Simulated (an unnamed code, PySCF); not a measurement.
Stretching the N1–H2 bond in NH3 (SMILES N) (multiplicity 1 held, fragments rigid). Energies count from the point at 1.014 Å.
Geometry at that point (charge 0, multiplicity 1):
```
atom    x (Å)    y (Å)    z (Å)
----  -------  -------  -------
N      0.0004  -0.0009   0.1116
H     -0.5856  -0.7374  -0.2646
H     -0.3489   0.8782  -0.2523
H      0.9319  -0.1345  -0.2646
```

Unrestricted levels (U-) break spin symmetry where that is lower. Active spaces are followed from a long bond inwards. Left out are points that failed, MP2 points that dive below the minimum, coupled-cluster points behind a jump of the amplitudes or a sharp parting from full CI or MRCI, small-basis points behind a change of solution, and semi-empirical points at long bonds. Curves can end on different states.

Cores are frozen in the correlated methods. Rows in 6-31G* carry no dispersion term and start afresh at each structure (6-31G* with six Cartesian d functions).

Programs: the unnamed code with Gaussian orbitals; PySCF for 6-31G* rows. Each number belongs to the level named beside it.

Energies in kJ/mol.

```csv
R (Å),U-PBE/cc-pVTZ,R-BP86/6-31G*,U-SCS-MP2/cc-pVTZ,U-CCSD(T)/cc-pVTZ,"FIC-NEVPT4(SD) on CASSCF(2,2)/cc-pVTZ","FIC-MRCISD+Q on CASSCF(2,2)/cc-pVTZ"
0.811,144,153,138,138,138,138
0.912,30,33,26,27,27,26
1.014,0,0,0,0,0,0
1.115,(withheld),13,19,18,18,19
1.216,(withheld),49,62,60,60,60
1.368,127,122,143,138,138,139
1.520,(withheld),197,266,219,218,218
1.774,322,311,415,335,327,328
2.027,406,402,458,417,398,399
2.331,448,482,473,459,441,442
2.737,466,left out,478,470,461,462
3.243,472,left out,479,472,468,468
```

### Question
Complete the blanks.

### Answer

- 1.520, U-PBE/cc-pVTZ: 206
- 1.216, U-PBE/cc-pVTZ: 53
- 1.115, U-PBE/cc-pVTZ: 15

Doubts at one or more of the structures used: a spin-contaminated determinant (U-PBE/cc-pVTZ, U-SCS-MP2/cc-pVTZ, U-CCSD(T)/cc-pVTZ); a restricted determinant that unrestricted orbitals would lower (R-BP86/6-31G*); T1 above 0.05 (U-CCSD(T)/cc-pVTZ).
